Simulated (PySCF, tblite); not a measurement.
# C₃H₆O₂: protonation, NMR shifts, electronic excitations, part 4 of 4

tblite 0.8.0 and PySCF 2.14.0. Atoms count from 0.

## Step 30: Single point (C3H6O2): wB97X-D3(BJ)/6-31G in chloroform

Geometry: PBE0-D3(BJ)/def2-SVP.

What the job is given:

```
{"job": {"kind": "sp", "xc": "wB97X", "basis": "6-31G", "d3": "d3bj", "grid": 2, "solvent": "chloroform"}, "charge": 0, "multiplicity": 1}
C      1.812162     0.317021     0.126971
O      0.458641     0.255680     0.538601
C     -0.405647    -0.214636    -0.372157
C     -1.809551    -0.208304     0.157585
O     -0.070201    -0.575072    -1.468851
H      1.926915     0.964951    -0.755025
H      2.374584     0.727653     0.973609
H      2.190880    -0.682971    -0.131516
H     -2.463796    -0.749709    -0.534252
H     -2.157671     0.831116     0.254935
H     -1.845588    -0.659396     1.158825
```

Output:

```text
final grid: 88272 points
cycle   1  E = -268.3812969154  dE = -3.892e-04  |g| = 2.206e-02  |ddm| = 1.063e-01
cycle   2  E = -268.3812763408  dE =  2.057e-05  |g| = 2.486e-02  |ddm| = 3.397e-02
cycle   3  E = -268.3813900547  dE = -1.137e-04  |g| = 2.859e-03  |ddm| = 1.943e-02
cycle   4  E = -268.3813918854  dE = -1.831e-06  |g| = 1.358e-03  |ddm| = 4.430e-03
cycle   5  E = -268.3813923045  dE = -4.190e-07  |g| = 1.966e-04  |ddm| = 1.691e-03
cycle   6  E = -268.3813923213  dE = -1.682e-08  |g| = 6.827e-05  |ddm| = 4.215e-04
cycle   7  E = -268.3813923240  dE = -2.701e-09  |g| = 1.474e-05  |ddm| = 2.220e-04
converged SCF energy = -268.3813923240
```

Run time: 1.8 s. Hardware: 1 thread of Arm Neoverse V1, shared host.

## Step 31: Single point (C3H7O2+): wB97X-D3(BJ)/6-31G in chloroform

Geometry: PBE0-D3(BJ)/def2-SVP.

What the job is given:

```
{"job": {"kind": "sp", "xc": "wB97X", "basis": "6-31G", "d3": "d3bj", "grid": 2, "solvent": "chloroform"}, "charge": 1, "multiplicity": 1}
C      1.909677     0.272747     0.249870
O      0.518210     0.094838     0.636513
C     -0.410790     0.013150    -0.211021
C     -1.797645    -0.141607     0.263981
O     -0.090200     0.076659    -1.454496
H      1.990859     1.124426    -0.436392
H      2.437928     0.460715     1.188480
H      2.261281    -0.651811    -0.225345
H     -2.254976    -1.033385    -0.194175
H     -2.387826     0.738332    -0.043397
H     -1.815136    -0.230233     1.355914
H     -0.846782     0.013468    -2.062180
```

Output:

```text
final grid: 93648 points
cycle   1  E = -268.7756856126  dE = -5.188e-04  |g| = 1.553e-02  |ddm| = 9.647e-02
cycle   2  E = -268.7757047058  dE = -1.909e-05  |g| = 1.533e-02  |ddm| = 2.470e-02
cycle   3  E = -268.7757495324  dE = -4.483e-05  |g| = 2.286e-03  |ddm| = 1.113e-02
cycle   4  E = -268.7757511817  dE = -1.649e-06  |g| = 1.084e-03  |ddm| = 4.098e-03
cycle   5  E = -268.7757515140  dE = -3.323e-07  |g| = 2.956e-04  |ddm| = 1.406e-03
cycle   6  E = -268.7757515348  dE = -2.080e-08  |g| = 7.831e-05  |ddm| = 3.112e-04
cycle   7  E = -268.7757515383  dE = -3.491e-09  |g| = 1.930e-05  |ddm| = 1.895e-04
converged SCF energy = -268.7757515383
```

It took 2 s on 1 thread of Arm Neoverse V1, shared host; peak memory 0.53 GiB.

## Step 32: Protonation: wB97X-D3(BJ)/6-31G

This step combines the energies above: geometries from PBE0-D3(BJ)/def2-SVP, zero-point and thermal terms from PBE0-D3(BJ)/def2-SVP.

What the job is given:

```
{"job": {"kind": "pa", "geom": {"xc": "PBE0", "basis": "def2-SVP", "d3": "d3bj", "grid": 1}, "hess": 1, "level": {"xc": "wB97X", "basis": "6-31G", "d3": "d3bj", "solvents": ["chloroform"]}}, "charge": 0, "multiplicity": 1}
C      1.812162     0.317021     0.126971
O      0.458641     0.255680     0.538601
C     -0.405647    -0.214636    -0.372157
C     -1.809551    -0.208304     0.157585
O     -0.070201    -0.575072    -1.468851
H      1.926915     0.964951    -0.755025
H      2.374584     0.727653     0.973609
H      2.190880    -0.682971    -0.131516
H     -2.463796    -0.749709    -0.534252
H     -2.157671     0.831116     0.254935
H     -1.845588    -0.659396     1.158825
```

Output (the driver's rows laid out field by field):

```text
protonation site by site, wB97X-D3(BJ)/6-31G // PBE0-D3(BJ)/def2-SVP

row 1
  formula                 C3H7O2
  charge                  1
  multiplicity            1
  smiles                  C/[O+]=C(/C)O
  kept                    yes
  pieces                  1
  point_group             C1
  atom                    4
  element                 O
  electronic              845.82
  enthalpy                818.27
  free_energy             786.97
  solution                chloroform 976.54
  share_gas               1.0
  share_solution          chloroform 1.0
```

Run time: 7.1 s. Hardware: 1 thread of Arm Neoverse V1, shared host; peak memory 0.53 GiB.

Energy given off on adding a proton (kJ/mol, gas phase, 298 K for the thermal columns):

```csv
site,product,electronic,enthalpy,free energy
O4,C/[O+]=C(/C)O,845.8,818.3,787.0
```

Free energies in a continuum (kJ/mol, same sign; the bare proton is left unsolvated, so these are no solution acidities or basicities): chloroform: O4 976.5.

## Step 33: Outcome

This closing draws on all 4 parts.

```
                                                              quantity                        value
                             strongest single infrared mode (GFN2-xTB)        1784 cm⁻¹, 462 km/mol
                                          zero-point energy (GFN2-xTB)                54.3 kcal/mol
                                                           point group                           C1
                                  rotational constants (main isotopes)        10.32, 4.21, 3.11 GHz
                    proton affinity (−ΔH), O4 (wB97X-D3(BJ)/def2-TZVP)                 832.2 kJ/mol
                                13C shifts against TMS (PBE0/pcSseg-1)        174.6, 52.0, 21.5 ppm
1H shifts against TMS (PBE0/pcSseg-1, means over atoms taken as alike)               3.55, 1.95 ppm
                                17O shifts against H2O (PBE0/pcSseg-1)             456.3, 188.8 ppm
                                  lowest singlet (CAM-B3LYP/def2-SVPD)  5.97 eV (208 nm), f = 0.001
                              brightest single state of those computed  state 3, 8.25 eV, f = 0.136
                     proton affinity (−ΔH), O4 (TPSS-D3(BJ)/def2-TZVP)                 833.1 kJ/mol
                               proton affinity (−ΔH), O4 (HF/def2-SVP)                 844.6 kJ/mol
                        proton affinity (−ΔH), O4 (wB97X-D3(BJ)/6-31G)                 818.3 kJ/mol
```

The lowest mode is imaginary (26i cm⁻¹), so the xTB geometry is not a minimum. The strongest single mode, at 1784 cm⁻¹, moves mainly C2 and O4. Unscaled tight-binding wavenumbers are off by several per cent, some by more. Its intensities can rank the bands wrongly. Relaxing lowered the energy by 0.044 eV in 7 steps; the close pair that moved most is C3–H10, from 1.085 to 1.099 Å (PBE0/def2-SVP). The proton affinity (−ΔH) at O4 is 832.2 kJ/mol at wB97X-D3(BJ)/def2-TZVP; zero-point and thermal terms move it by -27.5 kJ/mol from the electronic value. The most deshielded carbon is C2 (ester carbonyl carbon), at 174.6 ppm: it is a carbonyl in resonance with an O or N lone pair, the region of acids, esters and amides. The most deshielded hydrogen is H5, H6, H7 (mean) (hydrogen on a methyl carbon bonded to O), at 3.55 ppm: its carbon carries O, an electronegative neighbour. At PBE0/pcSseg-1: Shielding is most anisotropic at O4 (span 708 ppm, paramagnetic term -525 ppm). The lowest singlet, at 5.97 eV, is HOMO→LUMO+1 0.94 and is weak; of the 6 states computed, the strongest absorption comes from state 3 at 8.25 eV.
